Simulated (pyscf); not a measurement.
A first-order saddle from PySCF, ωB97X-D3(BJ)/def2-SVP:

```
Hf
O 1 1.9609
H 2 0.9586 1 136.46
O 1 1.9926 2 104.32 3 -6.48
H 4 0.9610 1 127.10 2 65.52
O 1 2.0363 2 115.91 3 -101.50
H 6 0.9615 1 121.44 2 98.61
O 1 2.1115 2 101.29 3 83.75
H 8 0.9647 1 117.19 2 60.34
C 8 2.1295 9 95.45 1 -92.69
H 10 1.0904 8 72.54 9 -77.79
H 10 1.0927 11 112.33 8 -120.05
C 10 1.4923 11 113.76 12 -136.49
H 13 1.0975 10 113.07 11 175.89
H 13 1.1003 14 108.96 10 -124.62
H 13 1.1066 14 109.49 15 -116.58
C 12 2.1309 10 92.07 11 136.26
H 17 1.1007 12 76.43 10 -125.20
H 17 1.1013 18 110.63 12 65.67
O 17 1.4407 18 107.09 19 121.33
H 20 0.9764 17 107.50 18 -154.22
```

Surface: singlet, charge 0. Lowest wavenumbers (cm⁻¹): 564i, 82, 94, 101, 118.

Question: Which two sides does it connect, and which bonds change?

Answer: ethanol (H₃C–CH₂–OH) + HO–CH₂–Hf(OH)(OH)–OH ⇌ H₃C–CH₂–CH₂–OH + HO–Hf(OH)(OH)–OH, a four-centre exchange read from left to right: C–O, C–Hf broken and C–C, Hf–O formed. At ωB97M-D3(BJ)/def2-TZVP it lies +50.0 kcal/mol from the left side and +99.4 kcal/mol from the right (each side as separated species at their lowest minima found). On the reactant side the descent ends in an adduct with a Hf–O, Hf–O contact (not fully relaxed), 17.0 kcal/mol under the separated species and 65.4 kcal/mol under the saddle at ωB97X-D3(BJ)/def2-TZVP. On the product side the descent ends in an adduct with a Hf–O contact (not fully relaxed), 18.4 kcal/mol under the separated species and 114.0 kcal/mol under the saddle at ωB97X-D3(BJ)/def2-TZVP. What is counted as formed (Hf–O) is already present as a longer contact in the reactant adduct; forming that adduct is a step of its own. From the product side, •H₂C–CH₃ + •H₂C–OH + HO–Hf(OH)(OH)–OH lies, by one bond made or cut, 8.7 kcal/mol under this saddle at ωB97M-D3(BJ)/def2-TZVP. HO–CH₂–Hf(OH)(OH)–OH is closed by a dative Hf–O contact. HO–CH₂–Hf(OH)(OH)–OH lies 38.3 kcal/mol over its isomer H₃C–O–Hf(OH)(OH)–OH (electronic energy, ωB97M-D3(BJ)/def2-TZVP). One saddle was located; it need not be the lowest between these sides. Elements past Kr carry the def2 core potentials, without spin-orbit coupling.
